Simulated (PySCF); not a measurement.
**Adiabatic ionisation energy: calculation against experiment**

Energies: B3LYP-D3(BJ)/ma-def2-TZVP (PySCF, density fitting, integration grid level 2) on PBE0-D3(BJ)/def2-SVP structures. The prefix ma- adds one diffuse s and one diffuse p function on all atoms but H. Zero-point energies come from unscaled PBE0-D3(BJ)/def2-SVP harmonic frequencies.

```jsonl
{"molecule": "methylamine, CN (CH5N)", "computed / eV": "8.88", "measured / eV": "8.90", "difference": "-0.02"}
{"molecule": "diethyl ether, CCOCC (C4H10O)", "computed / eV": "9.16", "measured / eV": "9.51", "difference": "-0.35"}
{"molecule": "C=C(F)F (C2H2F2)", "computed / eV": "10.12", "measured / eV": "10.29", "difference": "-0.17"}
{"molecule": "hydrogen peroxide, OO (H2O2)", "computed / eV": "10.52", "measured / eV": "10.58", "difference": "-0.06"}
{"molecule": "methane, C (CH4)", "computed / eV": "12.46", "measured / eV": "12.61", "difference": "-0.15"}
{"molecule": "hydrogen fluoride, F (HF)", "computed / eV": "16.04", "measured / eV": "16.03", "difference": "0.01"}
```

Measured values: NIST Chemistry WebBook, evaluated or the median of agreeing entries. Mean signed difference -0.12 eV, mean absolute 0.13 eV, over these rows.

Task: What do calculation and experiment give for `N` (NH3)?

Result: Computed 10.14 eV, measured 10.07 eV.

Run times: 7 timed runs behind this (inputs of 2 to 15 atoms) needed 5 s to 25 min of wall time each (median 26 s), on one thread of various Arm Neoverse and Intel Xeon processors. The hosts were shared, so the times are rough.
